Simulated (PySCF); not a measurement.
# SiH2O2 (SMILES O[Si]O): a chain of runs

We compute a saddle-point search (HF/DZVP2), then the harmonic vibrations, then a reaction path (HF/DZVP2), then the energy (HF/DZVP2), then a single-point energy (CCSD(T)/aug-pc-1), then the energy of SiH2O2. Input form: a Python script.

Program for the calculation: PySCF 2.14.0.

## 1. Starting point

SiH2O2: 5 atoms, total charge 0, spin state singlet. SMILES: `O[Si]O`. The run starts from this shape.

Bond lengths: O1–Si2 1.642 Å, Si2–O3 1.663 Å, O1–H4 0.964 Å, Si2–H5 1.260 Å. Angles: O1–Si2–O3 99.4°, O1–Si2–H5 148.1°, O3–Si2–H5 48.7°, Si2–O1–H4 117.5°.

## 2. A transition-state search at HF/DZVP2 (run 1)

Input file input.py:

```python
from pyscf import gto
from pyscf.geomopt.geometric_solver import kernel as optimise

system = gto.M(
    atom=[
    ('O', (-1.443200, -0.105600, -0.275000)),
    ('Si', (-0.212000, -0.791300, 0.567700)),
    ('O', (1.036000, 0.187500, 0.068600)),
    ('H', (-1.231900, 0.648900, -0.836100)),
    ('H', (1.014195, -0.794651, 0.857589)),
],
    charge=0,
    max_memory=1860,
    basis='dzvp2',
    spin=0,
    verbose=3,
)

mf = system.RHF()
converged, mol_eq = optimise(mf, maxsteps=60, transition=True, hessian=True)
print('converged:', converged)
print(mol_eq.tostring())

mf.reset(mol_eq)
system = mol_eq
mf.kernel()
energy = mf.e_tot
print(f'total energy: {energy:.8f} hartree')
```

Started as:

```sh
OMP_NUM_THREADS=1 python input.py
```

The program printed:

```text
converged SCF energy = -439.707835930629

maxiter                   60
transition                True
----------------------------------------------------------
 Transition state optimization requested.
Custom engine selected.
Requested bond order-based connectivity but it is not available in the current engine
Bonds will be generated from interatomic distances less than 1.20 times sum of covalent radii
15 internal coordinates being used (instead of 15 Cartesians)
Internal coordinate system (atoms numbered from 1):
Distance 1-2
Distance 1-4
Distance 2-3
Distance 2-5
Angle 2-1-4
Angle 1-2-5
Angle 3-2-5
Out-of-Plane 2-1-3-5
Dihedral 4-1-2-3
Dihedral 4-1-2-5
Translation-X 1-5
Translation-Y 1-5
Translation-Z 1-5
Rotation-A 1-5
Rotation-B 1-5
Rotation-C 1-5
> ===== Optimization Info: ====
> Job type: Transition state optimization
> Maximum number of optimization cycles: 60
> Initial / maximum trust radius (Angstrom): 0.010 / 0.030
> Convergence Criteria:
> Will converge when all 5 criteria are reached:
>  |Delta-E| < 1.00e-06
>  RMS-Grad  < 3.00e-04
>  Max-Grad  < 4.50e-04
>  RMS-Disp  < 1.20e-03
>  Max-Disp  < 1.80e-03
> === End Optimization Info ===

Geometry optimization cycle 1
Cartesian coordinates (Angstrom)
 Atom        New coordinates             dX        dY        dZ
   O  -1.443200  -0.105600  -0.275000    0.000000  0.000000  0.000000
  Si  -0.212000  -0.791300   0.567700    0.000000  0.000000  0.000000
   O   1.036000   0.187500   0.068600    0.000000  0.000000  0.000000
   H  -1.231900   0.648900  -0.836100    0.000000  0.000000  0.000000
   H   1.014195  -0.794651   0.857589    0.000000  0.000000  0.000000

WARN: Mole.unit (angstrom) is changed to Bohr

converged SCF energy = -439.707835930633
--------------- RHF_Scanner gradients ---------------
         x                y                z
0 O     0.0037942871     0.0019089430    -0.0006324708
1 Si     0.1797871183    -0.0515471314     0.0837762867
2 O     0.0195466277     0.0910881644    -0.0690637277
3 H     0.0016120793     0.0159210030    -0.0125148588
4 H    -0.2047401125    -0.0573709789    -0.0015652294
----------------------------------------------
cycle 1: E = -439.707835931  dE = -439.708  norm(grad) = 0.317949
>> Using Hessian data provided via params...
>> Initial Cartesian Hessian Eigenvalues
Hessian Eigenvalues:  -2.808e-01 -1.524e-01 -2.491e-08  1.670e-09  1.896e-08  1.112e-03  1.439e-03
 2.963e-02  3.677e-02  8.787e-02  1.803e-01  3.551e-01    .....    4.749e-01  1.051e+00  1.283e+00

== Summary of harmonic free energy analysis ==
Note: Rotational symmetry is set to 1 regardless of true symmetry
2 Imaginary Frequencies (cm^-1): 2096.286i 1277.473i
Note: Free energy does not include contribution from imaginary mode(s)

Free energy contributions calculated at @ 300.00 K:
Zero-point vibrational energy:                                   16.4134 kcal/mol
H   (Trans + Rot + Vib = Tot):   1.4904 +   0.8942 +   0.3537 =   2.7383 kcal/mol
S   (Trans + Rot + Vib = Tot):  38.3548 +  22.7932 +   1.6102 =  62.7581 cal/mol/K
TS  (Trans + Rot + Vib = Tot):  11.5064 +   6.8379 +   0.4830 =  18.8274 kcal/mol

Ground State Electronic Energy    : E0                        =  -439.70783593 au (   -275920.8329 kcal/mol)
Free Energy Correction (Harmonic) : ZPVE + [H-TS]_T,R,V       =     0.00051683 au (         0.3243 kcal/mol)
Gibbs Free Energy (Harmonic)      : E0 + ZPVE + [H-TS]_T,R,V  =  -439.70731910 au (   -275920.5086 kcal/mol)

Step    0 : Gradient = 1.422e-01/2.126e-01 (rms/max) Energy = -439.7078359306
Hessian Eigenvalues:  -2.528e-01 -5.413e-02 -1.443e-07 -3.761e-08 -7.939e-09  3.994e-08  1.652e-07
 2.709e-07  1.241e-02  6.918e-02  2.404e-01  3.411e-01    .....    4.818e-01  5.533e-01  8.003e-01

Geometry optimization cycle 2
Cartesian coordinates (Angstrom)
 Atom        New coordinates             dX        dY        dZ
   O  -1.448568  -0.106094  -0.275860   -0.005368 -0.000494 -0.000860
  Si  -0.209324  -0.781847   0.560683    0.002676  0.009453 -0.007017
   O   1.045407   0.187541   0.070771    0.009407  0.000041  0.002171
   H  -1.241745   0.648137  -0.837788   -0.009845 -0.000763 -0.001688
   H   1.017324  -0.802887   0.864983    0.003129 -0.008236  0.007394
converged SCF energy = -439.709317273697
--------------- RHF_Scanner gradients ---------------
         x                y                z
0 O     0.0027418101     0.0017088421    -0.0007176719
1 Si     0.1729243316    -0.0533628396     0.0836374799
2 O     0.0218185359     0.0894397357    -0.0671989675
3 H     0.0016405342     0.0151464488    -0.0118813177
4 H    -0.1991252118    -0.0529321870    -0.0038395228
----------------------------------------------
cycle 2: E = -439.709317274  dE = -0.00148134  norm(grad) = 0.309174
Step    1 : Displace = 1.001e-02/1.207e-02 (rms/max) Trust = 1.000e-02 (=) Grad = 1.383e-01/2.061e-01 (rms/max) E (change) = -439.7093172737 (-1.481e-03) Quality = 0.999
Hessian Eigenvalues:  -2.618e-01 -5.413e-02 -1.443e-07 -3.772e-08 -8.627e-09  3.986e-08  1.350e-07
 2.709e-07  1.241e-02  6.915e-02  2.412e-01  3.413e-01    .....    4.806e-01  5.533e-01  8.005e-01

[... 8 lines left out ...]
converged SCF energy = -439.711349128508
[... 21 lines left out ...]
converged SCF energy = -439.714447629109
[... 21 lines left out ...]
converged SCF energy = -439.71879249777
[... 21 lines left out ...]
converged SCF energy = -439.723719566508
[... 21 lines left out ...]
converged SCF energy = -439.729240900796
[... 21 lines left out ...]
converged SCF energy = -439.736288078666
[... 21 lines left out ...]
converged SCF energy = -439.744183423611
[... 21 lines left out ...]
converged SCF energy = -439.747438811153
[... 21 lines left out ...]
converged SCF energy = -439.748071632751
[... 12 lines left out ...]
Inverse iteration for Cartesians failed
[... 21 lines left out ...]
converged SCF energy = -439.750146028492
[... 22 lines left out ...]
converged SCF energy = -439.748860732483
[... 22 lines left out ...]
converged SCF energy = -439.748417417024
[... 21 lines left out ...]
converged SCF energy = -439.749251853696
[... 21 lines left out ...]
converged SCF energy = -439.750516943865
[... 21 lines left out ...]
converged SCF energy = -439.751740873156
[... 21 lines left out ...]
converged SCF energy = -439.752714084973
[... 21 lines left out ...]
converged SCF energy = -439.753121948152
[... 12 lines left out ...]

Geometry optimization cycle 20
Cartesian coordinates (Angstrom)
 Atom        New coordinates             dX        dY        dZ
   O  -1.520834  -0.092097  -0.303852    0.004260  0.002665 -0.001905
  Si  -0.123430  -0.520246   0.369232    0.003351  0.004033 -0.002616
   O   1.249341   0.146606   0.151866    0.008865 -0.004100  0.004872
   H  -1.574098   0.635552  -0.905737   -0.016769 -0.000256 -0.002907
   H   1.132116  -1.024966   1.071281    0.000293 -0.002341  0.002557
converged SCF energy = -439.7531553961
--------------- RHF_Scanner gradients ---------------
         x                y                z
0 O    -0.0010366007    -0.0004704137     0.0001621237
1 Si     0.0001042417     0.0006893752    -0.0005507627
2 O     0.0000201548     0.0000249105    -0.0000060494
3 H     0.0005401032     0.0001401171    -0.0000019169
4 H     0.0003721010    -0.0003839891     0.0003966052
----------------------------------------------
cycle 20: E = -439.753155396  dE = -3.34479e-05  norm(grad) = 0.00169327
Step   19 : Displace = 9.840e-03/1.703e-02 (rms/max) Trust = 3.000e-02 (=) Grad = 7.573e-04/1.150e-03 (rms/max) E (change) = -439.7531553961 (-3.345e-05) Quality = 0.691
Hessian Eigenvalues:  -5.937e-01  2.607e-02  5.000e-02  5.000e-02  5.000e-02  5.000e-02  5.000e-02
 5.001e-02  5.494e-02  1.047e-01  2.025e-01  2.386e-01    .....    4.327e-01  4.575e-01  5.455e-01

Geometry optimization cycle 21
Cartesian coordinates (Angstrom)
 Atom        New coordinates             dX        dY        dZ
   O  -1.515975  -0.089991  -0.305007    0.004859  0.002106 -0.001155
  Si  -0.121344  -0.520536   0.369842    0.002086 -0.000290  0.000610
   O   1.250767   0.146338   0.152005    0.001426 -0.000267  0.000139
   H  -1.582073   0.635907  -0.907249   -0.007975  0.000355 -0.001511
   H   1.131721  -1.026870   1.073199   -0.000396 -0.001904  0.001918
converged SCF energy = -439.753163430298
--------------- RHF_Scanner gradients ---------------
         x                y                z
0 O     0.0001042160     0.0001924624    -0.0001346667
1 Si    -0.0002267136    -0.0001213800     0.0000463839
2 O    -0.0003541381    -0.0001783647     0.0000598140
3 H    -0.0000784701     0.0000678358    -0.0000706323
4 H     0.0005551058     0.0000394465     0.0000991011
----------------------------------------------
cycle 21: E = -439.75316343  dE = -8.0342e-06  norm(grad) = 0.000793974
Step   20 : Displace = 4.686e-03/8.146e-03 (rms/max) Trust = 3.000e-02 (=) Grad = 3.551e-04/5.653e-04 (rms/max) E (change) = -439.7531634303 (-8.034e-06) Quality = 0.903
Hessian Eigenvalues:  -5.962e-01  2.543e-02  4.648e-02  5.000e-02  5.000e-02  5.000e-02  5.000e-02
 5.000e-02  5.001e-02  1.047e-01  2.158e-01  2.483e-01    .....    4.324e-01  4.579e-01  5.455e-01

Geometry optimization cycle 22
Cartesian coordinates (Angstrom)
 Atom        New coordinates             dX        dY        dZ
   O  -1.516048  -0.090185  -0.305285   -0.000073 -0.000193 -0.000277
  Si  -0.120598  -0.518794   0.368555    0.000746  0.001742 -0.001287
   O   1.254760   0.144201   0.154383    0.003993 -0.002138  0.002379
   H  -1.585516   0.635456  -0.907248   -0.003443 -0.000451  0.000001
   H   1.130497  -1.025829   1.072384   -0.001223  0.001040 -0.000815
converged SCF energy = -439.753163888047
--------------- RHF_Scanner gradients ---------------
         x                y                z
0 O    -0.0000465547    -0.0001711185     0.0001047956
1 Si     0.0000239843     0.0002217421    -0.0001584796
2 O     0.0002614430     0.0001334249    -0.0000560774
3 H    -0.0000032023    -0.0000284776     0.0000370064
4 H    -0.0002356703    -0.0001555709     0.0000727552
----------------------------------------------
cycle 22: E = -439.753163888  dE = -4.57749e-07  norm(grad) = 0.00054205
Step   21 : Displace = 3.061e-03/5.122e-03 (rms/max) Trust = 3.000e-02 (=) Grad = 2.424e-04/2.988e-04 (rms/max) E (change) = -439.7531638880 (-4.577e-07) Quality = 0.266
Hessian Eigenvalues:  -5.970e-01  2.300e-02  5.000e-02  5.000e-02  5.000e-02  5.000e-02  5.000e-02
 5.001e-02  5.409e-02  1.047e-01  2.169e-01  3.662e-01    .....    4.353e-01  4.805e-01  5.468e-01

Geometry optimization cycle 23
Cartesian coordinates (Angstrom)
 Atom        New coordinates             dX        dY        dZ
   O  -1.516125  -0.090227  -0.305046   -0.000077 -0.000042  0.000239
  Si  -0.121015  -0.519689   0.369221   -0.000417 -0.000896  0.000666
   O   1.252777   0.145248   0.153227   -0.001983  0.001048 -0.001157
   H  -1.583372   0.635610  -0.907112    0.002144  0.000154  0.000136
   H   1.130830  -1.026093   1.072499    0.000333 -0.000264  0.000116
converged SCF energy = -439.753164526684
--------------- RHF_Scanner gradients ---------------
         x                y                z
0 O     0.0000033164    -0.0000091424    -0.0000044932
1 Si    -0.0000144937     0.0000302265    -0.0000197200
2 O     0.0000019544    -0.0000029365    -0.0000024788
3 H    -0.0000114450     0.0000025196     0.0000036524
4 H     0.0000206679    -0.0000206672     0.0000230396
----------------------------------------------
cycle 23: E = -439.753164527  dE = -6.38637e-07  norm(grad) = 5.64069e-05
Step   22 : Displace = 1.593e-03/2.527e-03 (rms/max) Trust = 1.530e-03 (-) Grad = 2.523e-05/3.889e-05 (rms/max) E (change) = -439.7531645267 (-6.386e-07) Quality = 0.966
Hessian Eigenvalues:  -5.951e-01  2.251e-02  5.000e-02  5.000e-02  5.000e-02  5.000e-02  5.000e-02
 5.000e-02  5.288e-02  1.047e-01  2.136e-01  3.576e-01    .....    4.357e-01  4.816e-01  5.468e-01

Geometry optimization cycle 24
Cartesian coordinates (Angstrom)
 Atom        New coordinates             dX        dY        dZ
   O  -1.516223  -0.090223  -0.304908   -0.000098  0.000005  0.000138
  Si  -0.121102  -0.519780   0.369308   -0.000087 -0.000090  0.000087
   O   1.252559   0.145393   0.153175   -0.000218  0.000145 -0.000052
   H  -1.582955   0.635538  -0.907137    0.000417 -0.000072 -0.000025
   H   1.130816  -1.026080   1.072352   -0.000014  0.000013 -0.000148
converged SCF energy = -439.753164541212
--------------- RHF_Scanner gradients ---------------
         x                y                z
0 O    -0.0000061068    -0.0000062601    -0.0000010131
1 Si    -0.0000054298     0.0000057907    -0.0000034012
2 O     0.0000055193     0.0000055263    -0.0000047532
3 H     0.0000017528     0.0000030456     0.0000011560
4 H     0.0000042645    -0.0000081025     0.0000080115
----------------------------------------------
cycle 24: E = -439.753164541  dE = -1.45282e-08  norm(grad) = 1.99347e-05
Step   23 : Displace = 2.549e-04/4.239e-04 (rms/max) Trust = 2.164e-03 (+) Grad = 8.915e-06/1.217e-05 (rms/max) E (change) = -439.7531645412 (-1.453e-08) Quality = 0.895
Hessian Eigenvalues:  -5.951e-01  2.251e-02  5.000e-02  5.000e-02  5.000e-02  5.000e-02  5.000e-02
 5.000e-02  5.288e-02  1.047e-01  2.136e-01  3.576e-01    .....    4.357e-01  4.816e-01  5.468e-01
Converged! =D

converged: True
O          -1.51622297       -0.09022258       -0.30490758
Si         -0.12110174       -0.51977990        0.36930791
O           1.25255914        0.14539327        0.15317471
H          -1.58295510        0.63553829       -0.90713735
H           1.13081574       -1.02608031        1.07235152
converged SCF energy = -439.75316454124
total energy: -439.75316454 hartree
```

It took 3.3 min on 1 thread of Intel Xeon at 2.50GHz (Skylake/Cascade Lake), shared host; peak memory 0.14 GiB.

Step by step:

| step | energy from the first frame kept (eV) | largest force (eV/Å) |
| --- | --- | --- |
| 0 | 0.0000 | 10.9340 |
| 1 | -0.0403 | 10.5969 |
| 2 | -0.0956 | 10.0985 |
| 3 | -0.1799 | 9.2757 |
| 4 | -0.2981 | 8.1044 |
| 5 | -0.4322 | 6.9905 |
| 6 | -0.5825 | 5.8869 |
| 7 | -0.7742 | 4.6789 |
| 8 | -0.9891 | 3.2618 |
| 9 | -1.0776 | 2.4691 |
| 10 | -1.0949 | 2.2955 |
| 11 | -1.1513 | 2.5469 |
| 12 | -1.1163 | 2.2273 |
| 13 | -1.1043 | 2.2096 |
| 14 | -1.1270 | 1.9294 |
| 15 | -1.1614 | 1.5071 |
| 16 | -1.1947 | 1.0185 |
| 17 | -1.2212 | 0.4698 |
| 18 | -1.2323 | 0.1047 |
| 19 | -1.2332 | 0.0591 |
| 20 | -1.2334 | 0.0291 |
| 21 | -1.2334 | 0.0154 |
| 22 | -1.2335 | 0.0020 |
| 23 | -1.2335 | 0.0006 |

After the run. Bond lengths: O1–Si2 1.608 Å, Si2–O3 1.541 Å, O1–H4 0.945 Å, Si2–H5 1.522 Å. Angles: O1–Si2–O3 126.8°, O1–Si2–H5 174.8°, O3–Si2–H5 58.4°, Si2–O1–H4 122.2°.

## 3. Vibrational wavenumbers at HF/DZVP2 (run 2)

Input file job.py:

```python
# O[Si]O
from pyscf import gto, symm
from pyscf.hessian import thermo

molecule = gto.M(
    atom=[
    ('O', (-1.386185, 0.136978, -0.435521)),
    ('Si', (0.008936, -0.292579, 0.238695)),
    ('O', (1.382597, 0.372594, 0.022562)),
    ('H', (-1.452917, 0.862739, -1.037750)),
    ('H', (1.260854, -0.798879, 0.941739)),
],
    verbose=3,
    basis='dzvp2',
    max_memory=1860,
)

calc0 = molecule.RHF()
calc0.kernel()

energy = calc0.e_tot
print(f'total energy: {energy:.8f} hartree')
hess = calc0.Hessian().kernel()
modes = thermo.harmonic_analysis(molecule, hess)
thermo.dump_normal_mode(molecule, modes)
symm.geom.TOLERANCE = 1e-3  # for the symmetry number
th = thermo.thermo(calc0, modes['freq_au'], 298.15, 101325)
thermo.dump_thermo(molecule, th)
```

Started as:

```sh
OMP_NUM_THREADS=1 python job.py
```

The program printed:

```text
converged SCF energy = -439.753164541233
total energy: -439.75316454 hartree
Mode                                 0                   1                   2
Irrep
Freq [cm^-1]                    -1974.4104            172.4176            326.0722
Reduced mass [au]                   1.0809              1.1886              4.4615
Force const [Dyne/A]               -2.4826              0.0208              0.2795
Char temp [K]                       0.0000            248.0705            469.1453
Normal mode                   x     y     z       x     y     z       x     y     z
       0   O                -0.00 -0.01  0.01   -0.01  0.03  0.04    0.09  0.06 -0.03
       1  Si                 0.03  0.02 -0.01    0.01 -0.04 -0.05   -0.01 -0.08  0.06
       2   O                -0.02  0.03 -0.03   -0.00  0.00  0.00   -0.10  0.07 -0.08
       3   H                 0.05 -0.01  0.02   -0.01  0.05  0.06    0.40  0.12 -0.00
       4   H                -0.58 -0.65  0.39   -0.16  0.56  0.70    0.06  0.02 -0.00
Mode                                 3                   4                   5
Irrep
Freq [cm^-1]                      408.9176            777.7170            959.8443
Reduced mass [au]                   1.2272              1.4023              6.3367
Force const [Dyne/A]                0.1209              0.4997              3.4396
Char temp [K]                     588.3414           1118.9616           1381.0022
Normal mode                   x     y     z       x     y     z       x     y     z
       0   O                -0.02  0.06  0.07   -0.12 -0.04  0.00   -0.14  0.07 -0.09
       1  Si                 0.01 -0.02 -0.03    0.01  0.02 -0.01    0.05 -0.06  0.06
       2   O                -0.01  0.02  0.03    0.05  0.00  0.01    0.06  0.04 -0.02
       3   H                 0.16 -0.55 -0.68    0.82  0.14  0.08   -0.29  0.04 -0.10
       4   H                 0.01 -0.05 -0.06    0.03  0.03 -0.02    0.07 -0.06  0.07
Mode                                 6                   7                   8
Irrep
Freq [cm^-1]                     1261.6881           2205.7061           4184.5144
Reduced mass [au]                  14.2975              1.0462              1.0676
Force const [Dyne/A]               13.4096              2.9988             11.0146
Char temp [K]                    1815.2883           3173.5199           6020.5845
Normal mode                   x     y     z       x     y     z       x     y     z
       0   O                -0.04  0.01 -0.02   -0.01  0.00 -0.00    0.01 -0.05  0.04
       1  Si                 0.11  0.04 -0.01    0.03 -0.01  0.02   -0.00 -0.00 -0.00
       2   O                -0.16 -0.09  0.03    0.00 -0.00  0.00   -0.00 -0.00  0.00
       3   H                 0.01  0.02 -0.01   -0.01  0.00 -0.00   -0.09  0.74 -0.62
       4   H                 0.13  0.04 -0.00   -0.75  0.39 -0.49   -0.00  0.00 -0.00
temperature 298.1500 [K]
pressure 101325.00 [Pa]
Rotational constants [GHz] 49.79483 7.44844 6.47926
Symmetry number 1
Zero-point energy (ZPE) 0.02346 [Eh]   61589.003 [J/mol]
                           tot       elec      trans        rot        vib
Entropy [J/mol/K]       274.906      0.000    160.238     93.800     20.868
Cv [J/mol/K]             51.032      0.000     12.472     12.472     26.089
Cp [J/mol/K]             59.347      0.000     20.786     12.472     26.089
Internal energy [J/mol]                      3718.434   3718.434  65359.143
Internal energy [Eh]   -439.72544  -439.75316
Enthalpy [J/mol]                             6197.391   3718.434  65359.143
Enthalpy [Eh]          -439.72449
Gibbs free energy [J/mol]                  -41577.587 -24248.076  59137.292
Gibbs free energy [Eh] -439.75571
```

Wall time 52 s (1 thread of Intel Xeon at 2.50GHz (Skylake/Cascade Lake), shared host); peak memory 0.13 GiB.

[end of part 1 of 4]
